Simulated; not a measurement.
A nudged elastic band was laid between two geometries of C₅H₁₀ (15 atoms, charge 0, multiplicity 1).

Theory: RKS PBE0-D4/STO-3G.

```yaml
movable_images: 7
climbing_image: yes
spring: 2.0 to 10.0 eV/Å², energy-weighted
optimiser: quadratic models (default)
start_path: IDPP
force_threshold: 0.03 eV/Å
iteration_limit: 60
end_points: relaxed
```

First end point:

```xyz
15
Properties=species:S:1:pos:R:3
C -1.021 -1.705 0.430
C -0.001 -0.570 0.512
C 1.091 -0.437 -0.538
C -0.040 0.578 -0.489
C 0.226 2.012 -0.034
H -1.944 -1.437 0.961
H -0.619 -2.622 0.882
H -1.274 -1.919 -0.616
H 0.290 -0.297 1.532
H 2.082 -0.118 -0.207
H 1.101 -1.153 -1.363
H -0.790 0.487 -1.283
H -0.695 2.476 0.347
H 0.596 2.623 -0.869
H 0.977 2.030 0.765
```

Last end point:

```xyz
15
Properties=species:S:1:pos:R:3
C -1.167 -1.588 0.498
C -0.136 -0.465 0.594
C 1.158 -0.538 -0.201
C 0.092 0.477 -0.582
C 0.324 1.968 -0.347
H -0.917 -2.406 1.188
H -1.201 -1.994 -0.520
H -2.170 -1.218 0.756
H -0.055 -0.009 1.587
H 2.071 -0.170 0.272
H 1.307 -1.396 -0.861
H -0.477 0.246 -1.490
H -0.632 2.502 -0.260
H 0.887 2.410 -1.181
H 0.894 2.129 0.577
```

Problem. What changes between the two ends?

Solution. No bond is made or broken. The dihedral H8–C1–C2–C4 goes from 35 to -85°. The two ends are copies of one structure, up to a mirror image or an exchange of like atoms.

Problem. Give the energies along the band, and the barrier.

Solution. The run converged. The highest image is number 4 of 0 to 8, 2.1 kcal/mol above the ends, which have the same energy within 2 meV. Another band between the same ends (7 images) ends at a top of the same energy, where a vibrational analysis finds 1 clearly imaginary mode. Limits of this set-up: minimal basis.

```tsv
image	path coordinate (Å)	energy (kcal/mol)	dihedral H8–C1–C2–C4 (°)
0	0.00	0.0	35
1	0.67	0.7	12
2	1.09	1.5	-3
3	1.42	1.9	-14
4	1.73	2.1	-25
5	2.05	1.9	-36
6	2.38	1.5	-48
7	2.80	0.7	-62
8	3.48	0.0	-85
```

Problem. What is the geometry of the highest image?

Solution. 
```xyz
15
Properties=species:S:1:pos:R:3
C -1.134 -1.626 0.487
C -0.111 -0.483 0.580
C 1.167 -0.508 -0.248
C 0.075 0.496 -0.575
C 0.282 1.985 -0.302
H -1.586 -1.812 1.469
H -0.660 -2.558 0.151
H -1.940 -1.382 -0.217
H -0.004 -0.045 1.577
H 2.085 -0.140 0.214
H 1.312 -1.346 -0.934
H -0.512 0.278 -1.474
H -0.683 2.495 -0.175
H 0.815 2.464 -1.136
H 0.872 2.131 0.612
```

The run took 94 s on 1 thread of Arm Neoverse V1 (shared host), peak memory 0.1 GiB.
